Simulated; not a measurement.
The volume per atom in a series of structures.

Cell A: Cu (fcc, Fm-3m), 1 atom in the cell; spin state with PBE: run without spin, k-point mesh 28×28×28 on the run's own vectors.
```
CELL_PARAMETERS angstrom
      0.00000     1.81489     1.81489
      1.81489     0.00000     1.81489
      1.81489     1.81489     0.00000
ATOMIC_POSITIONS crystal
  Cu 0.00000 0.00000 0.00000
```

Cell B: ZnCu (CsCl type, Pm-3m), 2 atoms in the cell; spin state with PBE: run without spin, k-point mesh 16×16×16 on the run's own vectors.
```
CuZn
1.0
    2.96436     0.00000     0.00000
    0.00000     2.96436     0.00000
    0.00000     0.00000     2.96436
Zn Cu
1 1
Direct
  0.50000   0.50000   0.50000
  0.00000   0.00000   0.00000
```

Cell C: Zn4Cu (P2₁/m), 20 atoms in the cell; this is a structure built by hand that this text hasn't matched to a measured one; spin state with PBE: run without spin, k-point mesh 11×9×4 on the run's own vectors.
```xyz
20
Lattice="0.0000 -4.2857 0.0000 -5.5185 0.0000 -0.0130 1.3514 0.0000 -11.8251" Properties=species:S:1:pos:R:3 pbc="T T T"
Cu    -2.0788    -1.0714    -1.9752
Zn    -3.4027    -3.2143    -2.7866
Zn    -4.8256    -1.0714    -2.0189
Zn    -0.7428    -3.2143    -2.7651
Zn    -0.7681    -1.0714    -4.3752
Cu    -2.0795    -3.2143    -5.1421
Zn    -3.3953    -1.0714    -4.3909
Zn    -4.8406    -3.2143    -5.1245
Zn     0.6735    -1.0714    -6.7137
Zn    -0.7718    -3.2143    -7.4473
Cu    -2.0876    -1.0714    -6.6960
Zn    -3.3990    -3.2143    -7.4629
Zn    -3.4243    -1.0714    -9.0730
Zn     0.6585    -3.2143    -9.8192
Zn    -0.7644    -1.0714    -9.0515
Cu    -2.0883    -3.2143    -9.8630
Zn    -2.0805    -1.0714   -11.4328
Zn    -4.8101    -3.2143    -0.3673
Zn     0.6430    -1.0714   -11.4708
Zn    -2.0866    -3.2143    -0.4054
```

Cell D: Zn (hcp, P6₃/mmc), 2 atoms in the cell, k-point mesh 30×30×12 on the run's own vectors.
```xyz
2
Lattice="2.6474 0.0000 0.0000 -1.3237 2.2928 0.0000 0.0000 0.0000 5.0189" Properties=species:S:1:pos:R:3 pbc="T T T"
Zn     0.0000     1.5285     1.2547
Zn     1.3237     0.7643     3.7642
```

Plane-wave PAW calculations with the program, its default PAW set. Each column's cells are at rest at that level. No structure search was made; lower ones may exist. Larger cells are relaxed from a start prepared with the learned potential CHGNet, on a coarser mesh till forces fall under 0.03 eV/Å, which some starts already meet. The meshes named are those of the closing points.

Values (Å³):

| cell | PBE |
|---|---|
| A | 11.96 |
| B | 13.02 |
| C | 13.99 |
| D | 15.23 |

With PBE the value is lowest for A and highest for D.
